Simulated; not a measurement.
C4H7N, SMILES CC1=CNC1, a single point in a Gaussian basis

With the Python package of the program (0.2.0).

Contents of `c4h7n.xyz`:
```text
12

C    -1.68360    0.13950    0.35650
C    -0.22730   -0.04590    0.14710
C     0.85410    0.09840    0.89200
N     1.78570   -0.31590   -0.02770
C     0.67180   -0.38090   -1.02830
H    -2.08140   -0.30210    1.25000
H    -2.26410   -0.21110   -0.50330
H    -1.91020    1.26990    0.42560
H     1.02660    0.45090    1.97830
H     2.54140    0.21150   -0.24560
H     0.77580    0.38820   -1.76740
H     0.58830   -1.35770   -1.44330
```

The cells in order, each with its output:

```python
import dft as az
```

```python
BASIS_SET = "6-31G*"
XC = "B3LYP"
```

```python
system = az.Crystal.molecule_from_extxyz("c4h7n.xyz")
```

```python
calc = (
    system.calculation()
    .basis(gaussian=BASIS_SET)
    .functional(XC)
    .accuracy("medium")
)
summary = calc.session().plan(threads=1).execute().report
```

    

```python
for key in ("converged", "free_energy_ev", "reference_energy_ev", "n_frozen", "n_occupied", "n_virtual"):
    print(f"{key:22s} {summary[key]}")
```

    converged              True
    free_energy_ev         -5749.813990514344
    reference_energy_ev    -5749.813990514344
    n_frozen               0
    n_occupied             [19, 19]
    n_virtual              [70, 70]

```python
field = summary["mean_field"]
print("<S^2> =", round(abs(field["state"]["spin_squared"]), 4), " relativity:", field["relativity"])
print("passes:", field["passes"])
if "symmetry" in field:
    print("occupied orbitals by irrep:", field["symmetry"]["occupied"])
```

    <S^2> = 0.0  relativity: none
    passes: {'evaluations': 15, 'products': 11}
    occupied orbitals by irrep: [{'A': 19}, {'A': 19}]

Reading the output:
- The settings weren't tested for convergence.
- The geometry is a force-field or estimated start, not a minimum of this method, and the basis set is short of its limit.
- b3lyp holds the VWN-RPA fit, as in Gaussian; the form of ORCA and Turbomole is b3lyp5.
- Wall time of the script: 2 s on 1 thread of Intel(R) Xeon(R) Platinum 8488C (Sapphire Rapids), on a shared host, peak memory 0.22 GiB.

(Lines on the test bed's own set-up are left out of the output.)
